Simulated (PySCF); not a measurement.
Gas-phase reaction: CH3CHO (ethanal) + C3H8 ⇌ CH3OH + C4H8 (1-butene)

Computed with PySCF and rigid-rotor harmonic-oscillator thermochemistry at 1 bar. The comparison is the NASA 1993 polynomial table, which mixes measured and estimated data. † marks an energy on the PBE0/def2-TZVP geometry and frequencies; other levels use their own. MP2 and CCSD(T) freeze the core. 6-31G* has spherical d functions here. All species are closed-shell singlets. MP2 isn't extrapolated to the basis-set limit. CCSD(T) isn't extrapolated to the basis-set limit.

Levels: a) CCSD(T)/def2-SVP†; b) MP2/def2-TZVPP†; c) HF/6-31G*; d) r2SCAN/def2-TZVP†.

Problem. Order the levels by the distance of their ΔH°(298 K) from the table for this reaction, closest first.

Solution. b (+6 kJ), d (+15 kJ), a (+24 kJ), c (+38 kJ)

The table gives 69 kJ. The order holds for this reaction alone, and for the 1993 entries, some of which have been revised since.
